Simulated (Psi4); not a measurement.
# AlH2F (SMILES [H][Al]([H])[F]) at B3LYP/aug-cc-pVDZ (sweep point 4)

What is the vertical singlet–triplet gap of AlH2F at B3LYP/aug-cc-pVDZ (sweep point 4)? 

Program for the calculation: Psi4 1.11.

### Step 1. The molecule

AlH2F has 4 atoms, charge 0, and is taken as a singlet. SMILES: `[H][Al]([H])[F]`. The shape comes from GFN2-xTB, which is rough for such elements, and wasn't checked as a minimum.

Bond lengths: Al1–F4 1.642 Å, Al1–H2 1.528 Å, Al1–H3 1.528 Å. Angles: H2–Al1–F4 119.2°, H3–Al1–F4 119.2°, H2–Al1–H3 121.7°.

### Step 2. The energy at B3LYP/aug-cc-pVDZ (sweep point 4)

Contents of alfh2.dat:

```
memory 1600 MB

molecule {
  0 1
  Al     0.03703863     0.06175625     0.00177634
  H      2.92323624    -0.03376941     0.02660734
  H     -1.39648871     2.56779765    -0.03669848
  F     -1.56378616    -2.59578450     0.00831479
  units bohr
  symmetry c1
}

set globals {
  puream               true
  scf_type             pk
  dft_radial_points    99
  dft_spherical_points 590
}

energy('b3lyp/aug-cc-pVDZ')
```

Command:

```sh
$ psi4 -n 1 alfh2.dat alfh2.out
```

alfh2.out:

```text
[...]
  Running in c1 symmetry.
[...]
  Nuclear repulsion =   50.398213586904838
[...]
  Multiplicity = 1
[...]
  Nalpha       = 12
  Nbeta        = 12
[...]
    Number of basis functions: 68
[...]
   @RKS iter   1:  -343.46178968809477   -4.83636e-01   7.48090e-03 DIIS/ADIIS
[...]
   @RKS iter   7:  -343.56047531483455   -5.28127e-09   1.33308e-07 DIIS
[...]
    Orbital Energies [Eh]
    ---------------------
    Doubly Occupied:
       1A    -56.080966     2A    -24.678560     3A     -4.166348
       4A     -2.723858     5A     -2.717990     6A     -2.715315
       7A     -1.156754     8A     -0.478388     9A     -0.417093
      10A     -0.416565    11A     -0.392209    12A     -0.317153
[...]
  @RKS Final Energy:  -343.56047531483455
   => Energetics <=
    Nuclear Repulsion Energy =             50.3982135869048378
    One-Electron Energy =                -578.1329380724237126
    Two-Electron Energy =                 208.3225683093093039
    DFT Exchange-Correlation Energy =     -24.1483191386249558
    Empirical Dispersion Energy =           0.0000000000000000
    VV10 Nonlocal Energy =                  0.0000000000000000
    Total Energy =                       -343.5604753148345480
[...]
 Multipole Moments:
 ------------------------------------------------------------------------------------
     Multipole            Electronic (a.u.)      Nuclear  (a.u.)        Total (a.u.)
 ------------------------------------------------------------------------------------
 L = 1.  Multiply by 2.5417464519 to convert [e a0] to [Debye]
 Dipole X            :         -1.2553930            1.5211152            0.2657223
 Dipole Y            :         -2.0831852            2.5246823            0.4414971
 Dipole Z            :          0.0114924           -0.0100376            0.0014548
 Magnitude           :                                                    0.5152961
[...]
```

Run time: 7.2 s. Hardware: 1 thread of Intel Xeon Platinum 8375C at 2.90GHz (Ice Lake), shared host; peak memory 0.76 GiB.

### Step 3. The triplet at the same level

Contents of alfh2.inp:

```
memory 1600 mb

molecule mol {
  0 3
  Al     0.03703863     0.06175625     0.00177634
  H      2.92323624    -0.03376941     0.02660734
  H     -1.39648871     2.56779765    -0.03669848
  F     -1.56378616    -2.59578450     0.00831479
  units bohr
  symmetry c1
}

set basis aug-cc-pVDZ
set reference uks
set puream true
set scf_type pk
set dft_radial_points 99
set dft_spherical_points 590
set maxiter 150

energy('b3lyp')
```

Command:

```sh
$ psi4 -n 1 alfh2.inp alfh2.out
```

alfh2.out:

```text
[...]
  Running in c1 symmetry.
[...]
  Nuclear repulsion =   50.398213586904838
[...]
  Multiplicity = 3
[...]
  Nalpha       = 13
  Nbeta        = 11
[...]
    Number of basis functions: 68
[...]
   @UKS iter   1:  -343.26410732231625   -2.85953e-01   7.41014e-03 ADIIS/DIIS
[...]
   @UKS iter  10:  -343.36010861999870   -1.39940e-08   1.96560e-07 DIIS
[...]
   @S^2 Observed:                2.007491506E+00
[...]
    Orbital Energies [Eh]
    ---------------------
    Alpha Occupied:
       1A    -56.094914     2A    -24.693196     3A     -4.182119
       4A     -2.737617     5A     -2.735689     6A     -2.733737
       7A     -1.170697     8A     -0.520905     9A     -0.451012
      10A     -0.449592    11A     -0.428393    12A     -0.410289
      13A     -0.138350
    Alpha Virtual:
      14A     -0.043508    15A     -0.013335    16A     -0.002619
      17A      0.008060    18A      0.017649    19A      0.037664
      20A      0.052484    21A      0.054574    22A      0.071705
      23A      0.076842    24A      0.089028    25A      0.099175
[...]
  @UKS Final Energy:  -343.36010861999870
   => Energetics <=
    Nuclear Repulsion Energy =             50.3982135869048378
    One-Electron Energy =                -577.5303358588291758
    Two-Electron Energy =                 207.8381965965018594
    DFT Exchange-Correlation Energy =     -24.0661829445762727
    Empirical Dispersion Energy =           0.0000000000000000
    VV10 Nonlocal Energy =                  0.0000000000000000
    Total Energy =                       -343.3601086199987549
[...]
 Multipole Moments:
 ------------------------------------------------------------------------------------
     Multipole            Electronic (a.u.)      Nuclear  (a.u.)        Total (a.u.)
 ------------------------------------------------------------------------------------
 L = 1.  Multiply by 2.5417464519 to convert [e a0] to [Debye]
 Dipole X            :         -1.1548469            1.5211152            0.3662683
 Dipole Y            :         -1.9173751            2.5246823            0.6073072
 Dipole Z            :          0.0027022           -0.0100376           -0.0073354
 Magnitude           :                                                    0.7092449
[...]
```

It took 14 s on 1 thread of Intel Xeon Platinum 8375C at 2.90GHz (Ice Lake), shared host; peak memory 0.76 GiB.

### Step 4. Results

Level: B3LYP/aug-cc-pVDZ (sweep point 4).

| quantity | value |
| --- | --- |
| singlet: total energy | -343.56048 Eh |
| singlet: dipole moment | 1.31 D |
| singlet: HOMO energy | -8.63 eV |
| singlet: LUMO energy | -1.69 eV |
| singlet: HOMO–LUMO gap | 6.94 eV |
| triplet: total energy | -343.36011 Eh |
| triplet: dipole moment | 1.80 D |
| triplet: HOMO energy (highest over α and β) | -3.76 eV |
| triplet: ⟨S²⟩ | 2.007 |
| vertical energy of the triplet above the singlet | 5.452 eV |

What this shows: At this shape the triplet lies 5.45 eV (126 kcal/mol) above the singlet.
